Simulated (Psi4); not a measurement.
**C2H4O2 (acetic acid) at wB97X-V/6-311+G(d,p)**

Aim: the vertical ionisation energy of C2H4O2 (acetic acid) at wB97X-V/6-311+G**, from 2 runs. 

Program for the calculation: Psi4 1.11.

## Step 1: The structure to begin with

C2H4O2 has 8 atoms, charge 0, and is taken as a singlet. As SMILES, `CC(=O)O`. The coordinates come from a PBE0-D4/def2-TZVP relaxation.

Bond lengths: C1–C2 1.495 Å, C2–O3 1.200 Å, C2–O4 1.346 Å, C1–H5 1.092 Å, C1–H6 1.092 Å, C1–H7 1.087 Å, O4–H8 0.968 Å. Angles: C1–C2–O3 126.0°, C1–C2–O4 111.6°, O3–C2–O4 122.4°, C2–C1–H5 109.8°, C2–C1–H6 109.8°, C2–C1–H7 109.6°, C2–O4–H8 106.4°, H5–C1–H6 107.3°, H5–C1–H7 110.2°, H6–C1–H7 110.2°.

## Step 2: The energy at wB97X-V/6-311+G(d,p)

The input, c2h4o2.inp:

```
memory 1600 MB

molecule {
  0 1
  C     -0.014500     0.930100    -0.238800
  C      0.292500    -0.474400     0.172400
  O      1.373300    -0.900900     0.472400
  O     -0.812400    -1.243900     0.171800
  H     -0.453400     0.934500    -1.238300
  H     -0.751800     1.361000     0.441100
  H      0.897000     1.521400    -0.227000
  H     -0.530700    -2.127900     0.446200
  units angstrom
  symmetry c1
  no_reorient
  no_com
}

set puream true
set e_convergence 1e-09
set d_convergence 1e-08
set scf_type pk
set dft_radial_points 99
set dft_spherical_points 590

E, wfn = energy('wb97x-v/6-311+G**', return_wfn=True)
```

Started as:

```bash
$ psi4 -i c2h4o2.inp -o c2h4o2.out -n 1
```

c2h4o2.out:

```text
Psi4 1.11 release

   => Loading Basis Set <=

    Name: 6-311+G**
    Role: ORBITAL
    Keyword: BASIS

         ---------------------------------------------------------
                                   SCF
                              RKS Reference
                        1 Threads,   1525 MiB Core
         ---------------------------------------------------------

  ==> Geometry <==

    Molecular point group: c1
    Full point group: C1

    Geometry (in Angstrom), charge = 0, multiplicity = 1:

[... 91 lines left out ...]
    Weights Tolerance      =       1.00E-15
[... 56 lines left out ...]
   @RKS iter   2:  -228.91563971874871   -5.42197e-02   6.39395e-03 ADIIS/DIIS
[... 3 lines left out ...]
   @RKS iter   6:  -229.08580790330367   -8.27957e-05   2.01356e-05 DIIS
[... 3 lines left out ...]
   @RKS iter  10:  -229.08581252436102   -3.85475e-09   9.51556e-08 DIIS
[... 29 lines left out ...]
    Final Occupation by Irrep:
[... 11 lines left out ...]
    Two-Electron Energy =                 222.6830671788581242
[... 3 lines left out ...]
    Total Energy =                       -229.0858125245404437
[... 1 line left out ...]
Computation Completed

Properties will be evaluated at   0.000000,   0.000000,   0.000000 [a0]

Properties computed using the SCF density matrix

 Multipole Moments:

 ------------------------------------------------------------------------------------
     Multipole            Electronic (a.u.)      Nuclear  (a.u.)        Total (a.u.)
 ------------------------------------------------------------------------------------

 L = 1.  Multiply by 2.5417464519 to convert [e a0] to [Debye]
 Dipole X            :        -10.6750191           10.0463510           -0.6286681
 Dipole Y            :         24.3023064          -24.0660402            0.2362662
 Dipole Z            :         -8.0653347            7.8937640           -0.1715707
 Magnitude           :                                                    0.6931680

 ------------------------------------------------------------------------------------

	total time  =         84 seconds =       1.40 minutes

    Psi4 run time: 0:01:23.99
```

Run time: 85 s. Hardware: 1 thread of AMD EPYC 9R45 (Zen 5), shared host; peak memory 0.81 GiB.

## Step 3: The doublet cation at the same level

The input, c2h4o2.json:

```json
{
  "schema_name": "qcschema_input",
  "schema_version": 1,
  "molecule": {
    "schema_name": "qcschema_molecule",
    "schema_version": 2,
    "symbols": ["C", "C", "O", "O", "H", "H", "H", "H"],
    "geometry": [-0.02740103, 1.75763427, -0.4512666, 0.55274489, -0.89648607, 0.32578878, 2.59516089, -1.70245427, 0.89270662, -1.5352135, -2.35063033, 0.32465495, -0.85680182, 1.76594906, -2.34004786, -1.4206961, 2.57191726, 0.83355819, 1.69508433, 2.87502933, -0.42896783, -1.00287765, -4.02114822, 0.8431958],
    "molecular_charge": 1,
    "molecular_multiplicity": 2,
    "fix_symmetry": "c1"
  },
  "driver": "energy",
  "model": {
    "method": "wb97x-v",
    "basis": "6-311+G**"
  },
  "keywords": {
    "reference": "uks",
    "puream": true,
    "e_convergence": 1e-09,
    "d_convergence": 1e-08,
    "scf_type": "pk",
    "dft_radial_points": 99,
    "dft_spherical_points": 590,
    "maxiter": 100
  }
}
```

Started as:

```bash
$ psi4 --qcschema c2h4o2.json -n 1 --memory 1600MB
```

stdout:

```text
Psi4 1.11 release

   => Loading Basis Set <=

    Name: 6-311+G**
    Role: ORBITAL
    Keyword: BASIS

         ---------------------------------------------------------
                                   SCF
                              UKS Reference
                        1 Threads,   1525 MiB Core
         ---------------------------------------------------------

  ==> Geometry <==

    Molecular point group: c1
    Full point group: C1

    Geometry (in Bohr), charge = 1, multiplicity = 2:

[... 147 lines left out ...]
   @UKS iter   1:  -228.55969943357559   -1.80060e-01   4.80311e-03 ADIIS/DIIS
[... 4 lines left out ...]
   @UKS iter   6:  -228.68679812555857   -1.83055e-04   5.75052e-05 DIIS
[... 4 lines left out ...]
   @UKS iter  11:  -228.68691297741933   -7.59276e-08   5.86936e-07 DIIS
[... 4 lines left out ...]
   @UKS iter  16:  -228.68691299784186   -3.97904e-12   6.26006e-09 DIIS
[... 12 lines left out ...]
   @S   Expected:                5.000000000E-01
[... 51 lines left out ...]
    One-Electron Energy =                -543.4306256828925825
[... 4 lines left out ...]
    Total Energy =                       -228.6869129978418584
[... 10 lines left out ...]
Computation Completed

Properties will be evaluated at   0.000000,   0.000000,   0.000000 [a0]

Properties computed using the SCF density matrix

 Multipole Moments:

 ------------------------------------------------------------------------------------
     Multipole            Electronic (a.u.)      Nuclear  (a.u.)        Total (a.u.)
 ------------------------------------------------------------------------------------

 L = 1.  Multiply by 2.5417464519 to convert [e a0] to [Debye]
 Dipole X            :          1.4256745           -1.5016879           -0.0760134
 Dipole Y            :         -3.1602259            3.2727274            0.1125015
 Dipole Z            :          1.0556301           -1.0977640           -0.0421339
 Magnitude           :                                                    0.1421614

 ------------------------------------------------------------------------------------

	total time  =        119 seconds =       1.98 minutes

    Psi4 run time: 0:01:59.36
```

The result, in JSON:

```text
{
 "driver": "energy",
 "model": {
  "method": "wb97x-v",
  "basis": "6-311+G**"
 },
 "success": true,
 "return_result": -228.68691299784186,
 "properties": {
  "calcinfo_nbasis": 112,
  "calcinfo_nmo": 112,
  "calcinfo_nalpha": 16,
  "calcinfo_nbeta": 15,
  "calcinfo_natom": 8,
  "nuclear_repulsion_energy": 121.69525661198138,
  "return_energy": -228.68691299784186,
  "scf_one_electron_energy": -543.4306256828926,
  "scf_two_electron_energy": 213.41186443930386,
  "scf_vv10_energy": 0.1257855984351514,
  "scf_xc_energy": -20.48919396466969,
  "scf_dipole_moment": [-0.07601336982359697, 0.11250145964071612, -0.04213386407441222],
  "scf_total_energy": -228.68691299784186,
  "scf_iterations": 16
 }
}
```

Wall time 2 min (1 thread of AMD EPYC 9R45 (Zen 5), shared host); peak memory 0.82 GiB.

## Step 4: Results

Level: wB97X-V/6-311+G**.

```
                                          quantity          value
                      singlet C2H4O2: total energy  -229.08581 Eh
                     singlet C2H4O2: dipole moment         1.76 D
                       singlet C2H4O2: HOMO energy      -10.73 eV
                       singlet C2H4O2: LUMO energy        1.57 eV
                     singlet C2H4O2: HOMO–LUMO gap       12.29 eV
                      doublet cation: total energy  -228.68691 Eh
doublet cation: HOMO energy (highest over α and β)      -20.01 eV
 doublet cation: LUMO energy (lowest over α and β)      -11.00 eV
                              doublet cation: ⟨S²⟩          0.756
vertical ionisation energy (to the doublet cation)      10.855 eV
```

The vertical ionisation energy comes to 10.85 eV (1047 kJ/mol). The negative HOMO energy of the first species, 10.73 eV, lies 0.13 eV below that difference.
